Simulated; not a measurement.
We consider zinc-blende HgSe, described by Hartree–Fock (plane waves, PAW).

Settings: plane-wave cutoff 460 eV, 8×8×8 k mesh, Fermi–Dirac smearing 0.01 eV, scalar-relativistic PAW data made under PBE.

The direct gap at Γ against volume; x = 100 ln(V/31.311 Å³). One gap is withheld.

```csv
V (Å³/atom),x,gap (eV)
29.833,-4.84,?
30.618,-2.24,5.398
31.311,0.00,5.330
32.188,2.76,5.243
32.973,5.17,5.166
```

### Question
Fit a straight line to the rows shown, give the volume deformation potential and predict the withheld gap.

### Answer
Means of the 4 rows: x̄ = 1.422, ȳ = 5.2843 eV. Σ(x − x̄)(y − ȳ) = -0.9800 and Σ(x − x̄)² = 31.270, so the slope is -0.0313 eV per unit of x, and dE_g/d ln V = -3.1 eV. At x = -4.84: 5.2843 + (-0.0313) × (-4.84 − (1.422)) = 5.480 eV. The run gives 5.476 eV, 0.004 eV below the line.

Spin–orbit coupling is not included; it would split the top of the valence band at Γ and narrow the gap slightly.

The volumes lie around Hartree–Fock's own equilibrium, 31.42 Å³/atom, which is over a tenth larger than the published cell: without correlation, the method binds this crystal too weakly. The wide gap is also the method's: real HgSe is a semimetal with no gap at Γ.
